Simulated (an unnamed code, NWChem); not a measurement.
Computed against measured: dipole moment

6 molecules with two or more fluorines; the dipole moment in D, computed less measured. Shapes, held fixed at every level: PBE0-D4/def2-TZVP. No vibrational averaging. Dipoles are compared by magnitude; molecules under 1 D, whose direction can flip, are left out. Programs: unnamed code, NWChem 7.3.0. A level may come from different programs for different species; with the same settings they agree closely. Measured values: NIST CCCBDB.

Levels: A = PBE-D4/def2-TZVPP; B = r2SCAN-D4/def2-TZVPP; C = PBE0/def2-SVP; D = wB97M-V/def2-TZVPP.

```csv
molecule,measured,A,B,C,D
PF3 (phosphorus trifluoride),1.03,-0.19,-0.18,+0.07,+0.04
CH2F2 (difluoromethane),1.97,-0.25,-0.17,-0.11,-0.11
C2H2F2 (vinylidene fluoride),1.38,-0.39,-0.34,-0.31,-0.24
C2HF3 (trifluoroethylene),1.40,-0.31,-0.26,-0.19,-0.18
C2H3F3 (SMILES CC(F)(F)F),2.32,-0.18,-0.09,-0.11,-0.04
"C2H4F2 (1,1-difluoroethane)",2.27,-0.22,-0.13,-0.13,-0.08
```

Q: Which level does best on this set, which worst, and which err to one side?

A: 
| level | kind | mean error | mean absolute error | worst case |
| --- | --- | --- | --- | --- |
| PBE-D4/def2-TZVPP | GGA | -0.257 | 0.257 | C2H2F2 |
| r2SCAN-D4/def2-TZVPP | meta-GGA | -0.195 | 0.195 | C2H2F2 |
| PBE0/def2-SVP | global hybrid | -0.130 | 0.153 | C2H2F2 |
| wB97M-V/def2-TZVPP | range-separated hybrid | -0.102 | 0.115 | C2H2F2 |

On this set wB97M-V/def2-TZVPP has the smallest mean absolute error and PBE-D4/def2-TZVPP the largest. PBE-D4/def2-TZVPP is too low in 6 of 6; r2SCAN-D4/def2-TZVPP is too low in 6 of 6; PBE0/def2-SVP is too low in 5 of 6; wB97M-V/def2-TZVPP is too low in 5 of 6. The tabulated value of C2HF3 is in doubt (older tables, estimates, or at odds with other calculations) and kept here. Over the 5 molecules whose values aren't doubted the mean absolute errors are A 0.246; B 0.182; C 0.146; D 0.102. The set is small.

Time and hardware: PBE-D4/def2-TZVPP single point in the unnamed code (6 runs), 0.5 to 2.6 s each on 2 threads; PBE0-D4/def2-TZVP vibrational analysis in the unnamed code (6 runs), 7 to 87 s each on 2 threads. This isn't a like-for-like benchmark. Some hosts were shared with other jobs. The unnamed code was a development build.
